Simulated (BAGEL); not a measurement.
# C4H2N+ (SMILES C#C[c+]1cn1): HF/6-31G(d) (density fitting with qzvpp-jkfit, spherical functions)

What is the vertical singlet–triplet gap of C4H2N+ at HF/6-31G* (density fitting with qzvpp-jkfit, spherical functions)? 

The results are computed with BAGEL 1.2.2.

4 further runs of the same task are left out: 2 that didn't finish, 2 set aside as unsound or not needed. Runs told in other sessions of the task aren't counted.

**1. The structure to begin with**

C4H2N+: 7 atoms, total charge +1, spin state singlet. As SMILES, `C#C[c+]1cn1`. The shape is that of a GFN2-xTB optimisation.

Bond lengths: C1–C2 1.216 Å, C2–C3 1.347 Å, C3–C4 1.387 Å, C3–N5 1.366 Å, C4–N5 1.304 Å, C1–H6 1.061 Å, C4–H7 1.072 Å. Angles: C1–C2–C3 178.9°, C2–C3–C4 155.9°, C2–C3–N5 147.6°, C4–C3–N5 56.5°, C3–C4–N5 60.9°, C3–N5–C4 62.5°, C2–C1–H6 179.4°, C3–C4–H7 152.8°, N5–C4–H7 146.3°.

**2. The energy at HF/6-31G(d) (density fitting with qzvpp-jkfit, spherical functions)**

The input, job.json:

```json
{ "bagel": [

{
  "title": "molecule",
  "basis": "6-31gs.json",
  "df_basis": "qzvpp-jkfit",
  "angstrom": true,
  "geometry": [
    { "atom": "C", "xyz": [   -0.940940,    0.721240,    1.754090 ] },
    { "atom": "C", "xyz": [   -0.416150,    0.385140,    0.710280 ] },
    { "atom": "C", "xyz": [    0.160170,    0.035440,   -0.456210 ] },
    { "atom": "C", "xyz": [    0.817790,   -0.805920,   -1.340660 ] },
    { "atom": "N", "xyz": [    0.501730,    0.398190,   -1.727920 ] },
    { "atom": "H", "xyz": [   -1.399500,    1.003170,    2.668070 ] },
    { "atom": "H", "xyz": [    1.276900,   -1.737260,   -1.607630 ] }
  ]
},
{
  "title": "hf",
  "charge": 1
},
{
  "title": "print",
  "file": "orbitals.molden",
  "orbitals": true
}

]}
```

The basis set 6-31G* is read from a file made from the Basis Set Exchange's data (not shown).

Launch:

```console
BAGEL_NUM_THREADS=1 BAGEL job.json > job.out
```

Output:

```text
* using 1 threads per process

  ===============================================================
  ===============================================================

  *** Geometry ***

  { "atom" : "C", "xyz" : [     -1.778119,      1.362946,      3.314750 ] },
  { "atom" : "C", "xyz" : [     -0.786410,      0.727809,      1.342235 ] },
  { "atom" : "C", "xyz" : [      0.302677,      0.066972,     -0.862112 ] },
  { "atom" : "C", "xyz" : [      1.545399,     -1.522968,     -2.533480 ] },
  { "atom" : "N", "xyz" : [      0.948132,      0.752470,     -3.265296 ] },
  { "atom" : "H", "xyz" : [     -2.644672,      1.895717,      5.041922 ] },
  { "atom" : "H", "xyz" : [      2.412991,     -3.282946,     -3.037980 ] },

  Number of auxiliary basis functions:      413

  Since a DF basis is specified, we compute 2- and 3-index integrals:
    o Being stored without compression. Storage requirement is 0.018 GB

  Number of basis functions:       74
  Number of electrons      :       33

    * METHOD: MOLECULE                             0.16

  *** RHF ***

  === Nuclear Repulsion ===
   125.0014555425

      * DIIS with orbital gradients will be used.

  === RHF iteration (6-31gs.json) ===
      0       -206.51852502          0.01820127           0.04
      1       -206.61151357          0.01066775           0.04
      2       -206.64521738          0.00270795           0.04
      3       -206.64821432          0.00086894           0.04
      4       -206.64849276          0.00024909           0.04
      5       -206.64854513          0.00012973           0.04
      6       -206.64856083          0.00007296           0.04
      7       -206.64856861          0.00002689           0.04
      8       -206.64856969          0.00001622           0.04
      9       -206.64856989          0.00001077           0.04
     10       -206.64857006          0.00000564           0.04
     11       -206.64857010          0.00000265           0.04
     12       -206.64857011          0.00000094           0.04
     13       -206.64857011          0.00000045           0.04
     14       -206.64857011          0.00000016           0.04
     15       -206.64857011          0.00000009           0.04
     16       -206.64857011          0.00000005           0.04
     17       -206.64857011          0.00000003           0.04
     18       -206.64857011          0.00000002           0.04
     19       -206.64857011          0.00000001           0.04
    * SCF iteration converged.

    * Permanent dipole moment:
           (   -0.169907,     0.909129,    -0.471011) a.u.

    * METHOD: HF                                   0.92

    * METHOD: PRINT                                0.01

  ===============================================================
```

It took 1.3 s on 1 thread of Arm Neoverse V2, shared host.

**3. The triplet at the same level**

The input, hf.json:

```json
{ "bagel" : [

{
  "title" : "molecule",
  "basis" : "6-31gs.json",
  "df_basis" : "qzvpp-jkfit",
  "angstrom" : true,
  "geometry" : [
    { "atom" : "C", "xyz" : [   -0.940940,    0.721240,    1.754090 ] },
    { "atom" : "C", "xyz" : [   -0.416150,    0.385140,    0.710280 ] },
    { "atom" : "C", "xyz" : [    0.160170,    0.035440,   -0.456210 ] },
    { "atom" : "C", "xyz" : [    0.817790,   -0.805920,   -1.340660 ] },
    { "atom" : "N", "xyz" : [    0.501730,    0.398190,   -1.727920 ] },
    { "atom" : "H", "xyz" : [   -1.399500,    1.003170,    2.668070 ] },
    { "atom" : "H", "xyz" : [    1.276900,   -1.737260,   -1.607630 ] }
  ]
},
{ "title" : "uhf", "charge" : 1, "nopen" : 2 },
{ "title" : "print", "file" : "orbitals.molden", "orbitals" : true }

]}
```

The basis set 6-31G* is read from a file made from the Basis Set Exchange's data (not shown).

Launch:

```console
BAGEL_NUM_THREADS=1 BAGEL hf.json > hf.out
```

Output:

```text
* using 1 threads per process

  ===============================================================
  ===============================================================

  *** Geometry ***

  { "atom" : "C", "xyz" : [     -1.778119,      1.362946,      3.314750 ] },
  { "atom" : "C", "xyz" : [     -0.786410,      0.727809,      1.342235 ] },
  { "atom" : "C", "xyz" : [      0.302677,      0.066972,     -0.862112 ] },
  { "atom" : "C", "xyz" : [      1.545399,     -1.522968,     -2.533480 ] },
  { "atom" : "N", "xyz" : [      0.948132,      0.752470,     -3.265296 ] },
  { "atom" : "H", "xyz" : [     -2.644672,      1.895717,      5.041922 ] },
  { "atom" : "H", "xyz" : [      2.412991,     -3.282946,     -3.037980 ] },

  Number of auxiliary basis functions:      413

  Since a DF basis is specified, we compute 2- and 3-index integrals:
    o Being stored without compression. Storage requirement is 0.018 GB

  Number of basis functions:       74
  Number of electrons      :       33

    * METHOD: MOLECULE                             0.16

  *** Open-shell HF ***

  === Nuclear Repulsion ===
   125.0014555425

      * DIIS with orbital gradients will be used.

  === UHF iteration (6-31gs.json) ===
      0       -206.36566199          0.03536570           0.08
      1       -206.47278522          0.02372633           0.08
      2       -206.50201298          0.01880726           0.08
      3       -206.53585548          0.00180933           0.08
      4       -206.54147469          0.00164223           0.08
      5       -206.54381926          0.00114956           0.08
      6       -206.54746586          0.00093144           0.08
      7       -206.54985889          0.00065669           0.08
      8       -206.55107456          0.00051886           0.09
      9       -206.55145267          0.00041087           0.08
     10       -206.55211292          0.00036823           0.08
     11       -206.55218727          0.00057938           0.08
     12       -206.55271913          0.00017203           0.09
     13       -206.55281394          0.00013346           0.09
     14       -206.55286199          0.00008935           0.09
     15       -206.55288692          0.00004861           0.09
     16       -206.55289050          0.00003341           0.09
     17       -206.55289367          0.00001802           0.08
     18       -206.55289444          0.00001249           0.08
     19       -206.55289511          0.00000893           0.09
     20       -206.55289546          0.00000656           0.08
     21       -206.55289583          0.00000398           0.08
     22       -206.55289598          0.00000237           0.09
     23       -206.55289602          0.00000121           0.09
     24       -206.55289603          0.00000063           0.09
     25       -206.55289603          0.00000049           0.09
     26       -206.55289603          0.00000025           0.09
     27       -206.55289603          0.00000018           0.09
     28       -206.55289603          0.00000014           0.09
     29       -206.55289603          0.00000011           0.08
     30       -206.55289603          0.00000009           0.08
     31       -206.55289603          0.00000006           0.08
     32       -206.55289603          0.00000003           0.08
     33       -206.55289603          0.00000002           0.08
     34       -206.55289603          0.00000001           0.08
     35       -206.55289603          0.00000001           0.08
    * SCF iteration converged.

    * S^2 (UHF) is 2.2145

    * Permanent dipole moment:
           (    0.298027,     0.696351,    -1.487825) a.u.

    * METHOD: UHF                                  3.17

    * METHOD: PRINT                                0.01

  ===============================================================
```

Run time: 3.6 s. Hardware: 1 thread of Arm Neoverse V2, shared host.

**4. Results**

At HF/6-31G* (density fitting with qzvpp-jkfit, spherical functions):

| quantity | value |
| --- | --- |
| singlet: total energy | -206.64857 Eh |
| singlet: HOMO energy | -16.98 eV |
| singlet: LUMO energy | -4.78 eV |
| singlet: HOMO–LUMO gap | 12.20 eV |
| triplet: total energy | -206.55290 Eh |
| triplet: ⟨S²⟩ | 2.215 |
| vertical energy of the triplet above the singlet | 2.603 eV |

**Reading.** At this shape the triplet lies 2.60 eV (251 kJ/mol) above the singlet. ⟨S²⟩ (triplet) is 2.21 where a pure triplet has 2.00: the reference is spin-contaminated.
